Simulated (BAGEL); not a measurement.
**C3H6F2 (2,2-difluoropropane) at HF/6-31G(d) (density fitting with cc-pvqz-jkfit, spherical functions)**

What is the vertical singlet–triplet gap of C3H6F2 (2,2-difluoropropane) at HF/6-31G* (density fitting with cc-pvqz-jkfit, spherical functions)? 

The calculation is run with BAGEL 1.2.2.

2 further runs of the same task are left out: 1 that didn't finish, 1 set aside as unsound or not needed.

### Step 1. The system as given

C3H6F2: 11 atoms, total charge 0, spin state singlet. SMILES: `CC(C)(F)F`. The shape is that of a PBE0-D4/def2-TZVP optimisation.

Bond lengths: C1–C2 1.504 Å, C2–C3 1.504 Å, C2–F4 1.370 Å, C2–F5 1.370 Å, C1–H6 1.090 Å, C1–H7 1.090 Å, C1–H8 1.090 Å, C3–H9 1.090 Å, C3–H10 1.090 Å, C3–H11 1.090 Å. Some angles: C1–C2–C3 116.0°, C1–C2–F4 108.7°, C1–C2–F5 108.7°, C3–C2–F4 108.7°, C3–C2–F5 108.7°, F4–C2–F5 105.6°, C2–C1–H6 109.2°, C2–C1–H7 110.1°, C2–C1–H8 110.0°, C2–C3–H9 110.0°.

### Step 2. The energy at HF/6-31G(d) (density fitting with cc-pvqz-jkfit, spherical functions)

File input.json:

```json
{ "bagel" : [

{
  "title" : "molecule",
  "basis" : "6-31gs.json",
  "df_basis" : "cc-pvqz-jkfit",
  "angstrom" : "true",
  "geometry" : [
    { "atom" : "C", "xyz" : [   -1.159930,    0.446550,    0.389450 ] },
    { "atom" : "C", "xyz" : [    0.146280,    0.373380,   -0.353350 ] },
    { "atom" : "C", "xyz" : [    1.016000,   -0.813950,   -0.041740 ] },
    { "atom" : "F", "xyz" : [   -0.112510,    0.387010,   -1.698960 ] },
    { "atom" : "F", "xyz" : [    0.858430,    1.517050,   -0.102980 ] },
    { "atom" : "H", "xyz" : [   -1.698040,    1.343430,    0.081860 ] },
    { "atom" : "H", "xyz" : [   -0.977310,    0.488910,    1.463490 ] },
    { "atom" : "H", "xyz" : [   -1.767350,   -0.430500,    0.164670 ] },
    { "atom" : "H", "xyz" : [    1.279310,   -0.816970,    1.016250 ] },
    { "atom" : "H", "xyz" : [    1.927250,   -0.757640,   -0.637590 ] },
    { "atom" : "H", "xyz" : [    0.487880,   -1.737260,   -0.281100 ] }
  ]
},
{
  "title" : "hf",
  "charge" : 0
},
{
  "title" : "print",
  "file" : "orbitals.molden",
  "orbitals" : "true"
}

]}
```

The basis set 6-31G* is read from a file made from the Basis Set Exchange's data (not shown).

On the command line:

```sh
BAGEL_NUM_THREADS=1 BAGEL input.json > input.out
```

What it wrote:

```text
* using 1 threads per process

  ===============================================================
  ===============================================================

  *** Geometry ***

  { "atom" : "C", "xyz" : [     -2.191950,      0.843857,      0.735954 ] },
  { "atom" : "C", "xyz" : [      0.276429,      0.705586,     -0.667735 ] },
  { "atom" : "C", "xyz" : [      1.919962,     -1.538143,     -0.078877 ] },
  { "atom" : "F", "xyz" : [     -0.212613,      0.731343,     -3.210569 ] },
  { "atom" : "F", "xyz" : [      1.622198,      2.866809,     -0.194604 ] },
  { "atom" : "H", "xyz" : [     -3.208831,      2.538715,      0.154693 ] },
  { "atom" : "H", "xyz" : [     -1.846848,      0.923906,      2.765595 ] },
  { "atom" : "H", "xyz" : [     -3.339807,     -0.813527,      0.311181 ] },
  { "atom" : "H", "xyz" : [      2.417546,     -1.543850,      1.920434 ] },
  { "atom" : "H", "xyz" : [      3.641975,     -1.431732,     -1.204870 ] },
  { "atom" : "H", "xyz" : [      0.921960,     -3.282946,     -0.531202 ] },

  Number of auxiliary basis functions:      836

  Since a DF basis is specified, we compute 2- and 3-index integrals:
    o Being stored without compression. Storage requirement is 0.045 GB

  Number of basis functions:       82
  Number of electrons      :       42

    * METHOD: MOLECULE                             0.89

  *** RHF ***

  === Nuclear Repulsion ===
   199.4564668747

      * DIIS with orbital gradients will be used.

  === RHF iteration (6-31gs.json) ===
      0       -315.76729235          0.02003948           0.18
      1       -315.93068064          0.01146398           0.17
      2       -315.98376823          0.00179171           0.17
      3       -315.98575724          0.00048799           0.17
      4       -315.98589923          0.00007285           0.17
      5       -315.98590509          0.00001544           0.17
      6       -315.98590539          0.00000441           0.17
      7       -315.98590541          0.00000152           0.17
      8       -315.98590541          0.00000039           0.17
      9       -315.98590541          0.00000015           0.17
     10       -315.98590541          0.00000004           0.17
     11       -315.98590541          0.00000001           0.17
    * SCF iteration converged.

    * Permanent dipole moment:
           (    0.260718,     0.665552,    -0.629858) a.u.

    * METHOD: HF                                   2.39

    * METHOD: PRINT                                0.01

  ===============================================================
```

It took 3.6 s on 1 thread of Arm Neoverse V2, shared host; peak memory 0.17 GiB.

### Step 3. The triplet at the same level

File job.json:

```json
{ "bagel": [

{
  "title": "molecule",
  "basis": "6-31gs.json",
  "df_basis": "cc-pvqz-jkfit",
  "angstrom": true,
  "geometry": [
    { "atom": "C", "xyz": [   -1.159930,    0.446550,    0.389450 ] },
    { "atom": "C", "xyz": [    0.146280,    0.373380,   -0.353350 ] },
    { "atom": "C", "xyz": [    1.016000,   -0.813950,   -0.041740 ] },
    { "atom": "F", "xyz": [   -0.112510,    0.387010,   -1.698960 ] },
    { "atom": "F", "xyz": [    0.858430,    1.517050,   -0.102980 ] },
    { "atom": "H", "xyz": [   -1.698040,    1.343430,    0.081860 ] },
    { "atom": "H", "xyz": [   -0.977310,    0.488910,    1.463490 ] },
    { "atom": "H", "xyz": [   -1.767350,   -0.430500,    0.164670 ] },
    { "atom": "H", "xyz": [    1.279310,   -0.816970,    1.016250 ] },
    { "atom": "H", "xyz": [    1.927250,   -0.757640,   -0.637590 ] },
    { "atom": "H", "xyz": [    0.487880,   -1.737260,   -0.281100 ] }
  ]
},
{ "title": "uhf", "nopen": 2 },
{ "title": "print", "file": "orbitals.molden", "orbitals": true }

]}
```

The basis set 6-31G* is read from a file made from the Basis Set Exchange's data (not shown).

On the command line:

```sh
BAGEL_NUM_THREADS=1 BAGEL job.json > job.out
```

What it wrote:

```text
* using 1 threads per process

  ===============================================================
  ===============================================================

  *** Geometry ***

  { "atom" : "C", "xyz" : [     -2.191950,      0.843857,      0.735954 ] },
  { "atom" : "C", "xyz" : [      0.276429,      0.705586,     -0.667735 ] },
  { "atom" : "C", "xyz" : [      1.919962,     -1.538143,     -0.078877 ] },
  { "atom" : "F", "xyz" : [     -0.212613,      0.731343,     -3.210569 ] },
  { "atom" : "F", "xyz" : [      1.622198,      2.866809,     -0.194604 ] },
  { "atom" : "H", "xyz" : [     -3.208831,      2.538715,      0.154693 ] },
  { "atom" : "H", "xyz" : [     -1.846848,      0.923906,      2.765595 ] },
  { "atom" : "H", "xyz" : [     -3.339807,     -0.813527,      0.311181 ] },
  { "atom" : "H", "xyz" : [      2.417546,     -1.543850,      1.920434 ] },
  { "atom" : "H", "xyz" : [      3.641975,     -1.431732,     -1.204870 ] },
  { "atom" : "H", "xyz" : [      0.921960,     -3.282946,     -0.531202 ] },

  Number of auxiliary basis functions:      836

  Since a DF basis is specified, we compute 2- and 3-index integrals:
    o Being stored without compression. Storage requirement is 0.045 GB

  Number of basis functions:       82
  Number of electrons      :       42

    * METHOD: MOLECULE                             0.89

  *** Open-shell HF ***

  === Nuclear Repulsion ===
   199.4564668747

      * DIIS with orbital gradients will be used.

  === UHF iteration (6-31gs.json) ===
      0       -315.29445790          0.04185616           0.35
      1       -315.44329030          0.02969539           0.35
      2       -315.49187127          0.01981375           0.35
      3       -315.53212198          0.00138732           0.35
      4       -315.53344616          0.00060891           0.35
      5       -315.53386031          0.00036915           0.35
      6       -315.53416842          0.00017844           0.35
      7       -315.53426913          0.00011638           0.35
      8       -315.53434364          0.00007043           0.35
      9       -315.53438116          0.00005478           0.35
     10       -315.53441240          0.00003149           0.35
     11       -315.53443301          0.00001998           0.35
     12       -315.53443865          0.00001510           0.35
     13       -315.53444476          0.00001081           0.35
     14       -315.53444708          0.00000843           0.35
     15       -315.53444845          0.00000584           0.35
     16       -315.53444905          0.00000329           0.35
     17       -315.53444921          0.00000169           0.35
     18       -315.53444922          0.00000077           0.36
     19       -315.53444922          0.00000052           0.35
     20       -315.53444923          0.00000045           0.35
     21       -315.53444923          0.00000045           0.36
     22       -315.53444923          0.00000045           0.35
     23       -315.53444923          0.00000045           0.36
     24       -315.53444923          0.00000045           0.35
     25       -315.53444923          0.00000044           0.36
     26       -315.53444923          0.00000044           0.36
     27       -315.53444923          0.00000044           0.36
     28       -315.53444923          0.00000044           0.35
     29       -315.53444924          0.00000041           0.35
     30       -315.53444925          0.00000038           0.35
     31       -315.53444926          0.00000038           0.35
     32       -315.53444926          0.00000037           0.35
     33       -315.53444926          0.00000037           0.35
     34       -315.53444926          0.00000037           0.35
     35       -315.53444926          0.00000037           0.35
     36       -315.53444926          0.00000037           0.36
     37       -315.53444926          0.00000038           0.35
     38       -315.53444926          0.00000037           0.35
     39       -315.53444926          0.00000037           0.35
     40       -315.53444926          0.00000036           0.35
     41       -315.53444926          0.00000035           0.35
     42       -315.53444926          0.00000034           0.35
     43       -315.53444925          0.00000034           0.35
     44       -315.53444925          0.00000035           0.35
     45       -315.53444925          0.00000034           0.36
     46       -315.53444925          0.00000034           0.34
     47       -315.53444925          0.00000034           0.35
     48       -315.53444925          0.00000034           0.35
     49       -315.53444925          0.00000033           0.36
     50       -315.53444925          0.00000033           0.35
     51       -315.53444925          0.00000032           0.36
     52       -315.53444926          0.00000031           0.35
     53       -315.53444926          0.00000030           0.36
     54       -315.53444926          0.00000029           0.36
     55       -315.53444927          0.00000027           0.36
     56       -315.53444927          0.00000023           0.36
     57       -315.53444927          0.00000019           0.35
     58       -315.53444927          0.00000014           0.35
     59       -315.53444927          0.00000008           0.35
     60       -315.53444927          0.00000005           0.35
     61       -315.53444927          0.00000003           0.36
     62       -315.53444927          0.00000002           0.35
     63       -315.53444927          0.00000002           0.35
     64       -315.53444927          0.00000002           0.36
     65       -315.53444927          0.00000002           0.36
     66       -315.53444927          0.00000002           0.36
     67       -315.53444927          0.00000002           0.36
     68       -315.53444927          0.00000002           0.36
     69       -315.53444927          0.00000002           0.36
     70       -315.53444927          0.00000002           0.36
     71       -315.53444927          0.00000002           0.35
     72       -315.53444927          0.00000002           0.35
     73       -315.53444927          0.00000002           0.35
     74       -315.53444927          0.00000002           0.35
     75       -315.53444927          0.00000002           0.36
     76       -315.53444927          0.00000001           0.35
     77       -315.53444927          0.00000001           0.35
    * SCF iteration converged.

    * S^2 (UHF) is 2.0174

    * Permanent dipole moment:
           (   -0.083490,    -0.204769,     0.175959) a.u.

    * METHOD: UHF                                 27.85

    * METHOD: PRINT                                0.01

  ===============================================================
```

It took 29 s on 1 thread of Arm Neoverse V2, shared host; peak memory 0.17 GiB.

### Step 4. Results

Level: HF/6-31G* (density fitting with cc-pvqz-jkfit, spherical functions).

```
                                        quantity          value
                           singlet: total energy  -315.98591 Eh
                          singlet: dipole moment         2.42 D
                            singlet: HOMO energy      -13.45 eV
                            singlet: LUMO energy        6.26 eV
                          singlet: HOMO–LUMO gap       19.71 eV
                           triplet: total energy  -315.53445 Eh
                          triplet: dipole moment         0.72 D
                                   triplet: ⟨S²⟩          2.017
vertical energy of the triplet above the singlet      12.285 eV
```

What this shows: At this shape the triplet lies 12.28 eV (1185 kJ/mol) above the singlet.
